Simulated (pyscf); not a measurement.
HO–Si(OH)(OH)–O–Si(OH)(OH)–OH + H₃C–Zn–CH₃ -> H₃C–Zn–O–Si(OH)(OH)–O–Si(OH)(OH)–OH + methane (CH₄), a four-centre exchange (singlet surface; H–O, C–Zn broken, O–Zn, C–H formed). PySCF, gas phase, ωB97X-D3(BJ)/def2-SVP geometries. Energies in kcal/mol from the separated reactants.

Small-basis levels: PySCF, no dispersion term, spherical d functions. 

Task: In single points B3LYP/6-31G*+LANL2DZ puts the saddle at 0.3 kcal/mol and the reaction energy at -39.8 kcal/mol. Should these be trusted to within a few kcal/mol? Compare with ωB97M-D3(BJ)/def2-TZVP.

Result: ωB97M-D3(BJ)/def2-TZVP gives ΔE‡ = 9.0 kcal/mol and ΔE = -24.1 kcal/mol. B3LYP/6-31G*+LANL2DZ lies 8.7 kcal/mol under it in the barrier and 15.8 kcal/mol under it in the reaction energy, so on this step it does not hold to within 3.0 kcal/mol. ωB97M-D3(BJ)/def2-TZVP has limits of its own. On the reactant side the descent ends in a bound adduct (not fully relaxed), 9.1 kcal/mol under the separated species and 15.2 kcal/mol under the saddle at ωB97X-D3(BJ)/def2-TZVP. On the product side the descent ends in an adduct with a O–Zn contact (not fully relaxed), 6.1 kcal/mol under the separated species and 41.3 kcal/mol under the saddle at ωB97X-D3(BJ)/def2-TZVP. At ωB97X-D3(BJ)/def2-TZVP the barrier from the zero used here is 6.1 kcal/mol. H₃C–Zn–O–Si(OH)(OH)–O–Si(OH)(OH)–OH is closed by a dative O–Zn contact. One saddle was located; it need not be the lowest between these sides. In the def2 sets elements up to Kr have no core potential.
